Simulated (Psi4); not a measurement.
**[NO2]− (SMILES O=N[O-]): HF/3-21G**

Aim: the vertical singlet–triplet gap of [NO2]− at HF/3-21G, from 2 runs. 

Program for the calculation: Psi4 1.11.

## 1. The molecule

The species is [NO2]− (3 atoms), meant as a singlet with charge -1. As SMILES, `O=N[O-]`. The coordinates come from a PBE0-D4/def2-TZVPD relaxation.

Bond lengths: O1–N2 1.245 Å, N2–O3 1.245 Å. Angles: O1–N2–O3 116.8°.

## 2. The energy at HF/3-21G

File calc.py:

```python
import psi4

psi4.set_memory('2200 MB')
psi4.set_num_threads(1)
psi4.set_output_file('output.dat', False)

geom = psi4.geometry("""
-1 1
O      0.61007918     1.87583664     0.54352303
N      0.61557829    -0.46373879     0.28721947
O     -1.22565747    -1.41211674    -0.83074250
units au
symmetry c1
""")

options = {'puream': True, 'e_convergence': 1e-09, 'd_convergence': 1e-08, 'scf_type': 'pk'}
psi4.set_options(options)

e, wfn = psi4.energy("scf/3-21G", return_wfn=True)
psi4.oeprop(wfn, "WIBERG_LOWDIN_INDICES", "LOWDIN_CHARGES", "DIPOLE", title="SCF")
print(f'scf/3-21G energy: {e:.10f} Eh')
for k, v in sorted(psi4.core.scalar_variables().items()):
    print(f'{k:45s} {v:18.10f}')
```

Command:

```console
$ python calc.py
```

output.dat:

```text
[...]
  Running in c1 symmetry.
[...]
  Nuclear repulsion =   63.552463687513523
[...]
  Multiplicity = 1
[...]
  Nalpha       = 12
  Nbeta        = 12
[...]
    Number of basis functions: 27
[...]
   @RHF iter   1:  -202.77894173753270   -7.02222e-01   1.84812e-02 ADIIS/DIIS
[...]
   @RHF iter  12:  -202.87141391204543   -2.84217e-13   1.62043e-09 DIIS
[...]
    Orbital Energies [Eh]
    ---------------------
    Doubly Occupied:
       1A    -20.144732     2A    -20.144417     3A    -15.352834
       4A     -1.244488     5A     -1.032830     6A     -0.546128
       7A     -0.385562     8A     -0.355078     9A     -0.345570
      10A     -0.153101    11A     -0.120171    12A     -0.088586
[...]
  @RHF Final Energy:  -202.87141391204543
   => Energetics <=
    Nuclear Repulsion Energy =             63.5524636875135229
    One-Electron Energy =                -413.0207583351361791
    Two-Electron Energy =                 146.5968807355772299
    Total Energy =                       -202.8714139120454263
[...]
 Multipole Moments:
 ------------------------------------------------------------------------------------
     Multipole            Electronic (a.u.)      Nuclear  (a.u.)        Total (a.u.)
 ------------------------------------------------------------------------------------
 L = 1.  Multiply by 2.5417464519 to convert [e a0] to [Debye]
 Dipole X            :          0.2103648           -0.0026610            0.2077038
 Dipole Y            :         -0.1445834            0.0018292           -0.1427543
 Dipole Z            :         -0.0000000           -0.0000000           -0.0000000
 Magnitude           :                                                    0.2520310
[...]
```

On the terminal:

```text
scf/3-21G energy: -202.8714139120 Eh
CURRENT ENERGY                                   -202.8714139120
CURRENT REFERENCE ENERGY                         -202.8714139120
DD SOLVATION ENERGY                                 0.0000000000
HF KINETIC ENERGY                                 202.9649138764
HF POTENTIAL ENERGY                              -405.8363277884
HF TOTAL ENERGY                                  -202.8714139120
HF VIRIAL RATIO                                     1.9995393294
NUCLEAR REPULSION ENERGY                           63.5524636875
ONE-ELECTRON ENERGY                              -413.0207583351
PCM POLARIZATION ENERGY                             0.0000000000
PE ENERGY                                           0.0000000000
SCF ITERATION ENERGY                             -202.8714139120
SCF ITERATIONS                                     12.0000000000
SCF TOTAL ENERGY                                 -202.8714139120
TWO-ELECTRON ENERGY                               146.5968807356
```

Run time: 2 s. Hardware: 1 thread of Intel Xeon Platinum 8259CL at 2.50GHz (Skylake/Cascade Lake), shared host; peak memory 0.18 GiB.

## 3. The triplet: energy and gradient at UHF/3-21G

File input.in:

```
memory 2.2 GB

molecule system {
  -1 3
  O      0.61007918     1.87583664     0.54352303
  N      0.61557829    -0.46373879     0.28721947
  O     -1.22565747    -1.41211674    -0.83074250
  units bohr
  symmetry c1
}

set basis 3-21G
set reference uhf
set puream true
set e_convergence 1e-09
set d_convergence 1e-08
set scf_type pk
set maxiter 100

e_tot, wfn = gradient('scf', return_wfn=True)
oeprop(wfn, 'LOWDIN_CHARGES', 'DIPOLE', 'WIBERG_LOWDIN_INDICES')
```

Command:

```console
$ psi4 -n 1 input.in input.out
```

input.out:

```text
[...]
  Running in c1 symmetry.
[...]
  Nuclear repulsion =   63.552463687513523
[...]
  Multiplicity = 3
[...]
  Nalpha       = 13
  Nbeta        = 11
[...]
    Number of basis functions: 27
[...]
   @UHF iter   1:  -202.72608171015634   -6.49362e-01   1.74916e-02 ADIIS/DIIS
[...]
   @UHF iter  15:  -202.81900596453079   -5.96856e-13   8.39623e-09 DIIS
[...]
   @S^2 Observed:                2.029633945E+00
[...]
    Orbital Energies [Eh]
    ---------------------
    Alpha Occupied:
       1A    -20.144693     2A    -20.144389     3A    -15.328851
       4A     -1.261383     5A     -1.054305     6A     -0.617061
       7A     -0.449634     8A     -0.410750     9A     -0.376793
      10A     -0.224560    11A     -0.166443    12A     -0.146180
      13A     -0.032285
    Alpha Virtual:
      14A      0.841704    15A      0.868164    16A      1.572225
      17A      1.589736    18A      1.614122    19A      2.021972
      20A      2.096044    21A      2.129559    22A      2.130321
      23A      2.178251    24A      2.305824    25A      2.453466
[...]
  @UHF Final Energy:  -202.81900596453079
   => Energetics <=
    Nuclear Repulsion Energy =             63.5524636875135229
    One-Electron Energy =                -413.2098483899629855
    Two-Electron Energy =                 146.8383787379186742
    Total Energy =                       -202.8190059645307883
  UHF NO Occupations:
  HONO-2 :   11  A 1.9916693
  HONO-1 :   12  A 1.0000000
  HONO-0 :   13  A 1.0000000
  LUNO+0 :   14  A 0.0083307
  LUNO+1 :   15  A 0.0025103
[...]
  -Total Gradient:
     Atom            X                  Y                   Z
    ------   -----------------  -----------------  -----------------
       1       -0.062338108630    -0.127131228109    -0.000000000000
       2       -0.034022460774     0.023392766671    -0.000000000000
       3        0.096360569404     0.103738461439     0.000000000000
[...]
 Multipole Moments:
 ------------------------------------------------------------------------------------
     Multipole            Electronic (a.u.)      Nuclear  (a.u.)        Total (a.u.)
 ------------------------------------------------------------------------------------
 L = 1.  Multiply by 2.5417464519 to convert [e a0] to [Debye]
 Dipole X            :          0.3203974           -0.0026610            0.3177364
 Dipole Y            :         -0.2202209            0.0018292           -0.2183917
 Dipole Z            :         -0.0000000           -0.0000000           -0.0000000
 Magnitude           :                                                    0.3855533
[...]
```

It took 2.2 s on 1 thread of Intel Xeon Platinum 8259CL at 2.50GHz (Skylake/Cascade Lake), shared host; peak memory 0.18 GiB.

## 4. What came out

Level: HF/3-21G.

| quantity | value |
| --- | --- |
| singlet: total energy | -202.87141 Eh |
| singlet: HOMO energy | -2.41 eV |
| singlet: LUMO energy | 12.10 eV |
| singlet: HOMO–LUMO gap (to an unbound level, set by the basis) | 14.51 eV |
| triplet: total energy | -202.81901 Eh |
| triplet: HOMO energy (highest over α and β) | -0.88 eV |
| triplet: LUMO energy (lowest over α and β) | 10.68 eV |
| triplet: ⟨S²⟩ | 2.030 |
| triplet: largest force on an atom | 7.281 eV/Å |
| vertical energy of the triplet above the singlet | 1.426 eV |

**Reading.** At this shape the triplet lies 1.43 eV (138 kJ/mol) above the singlet.
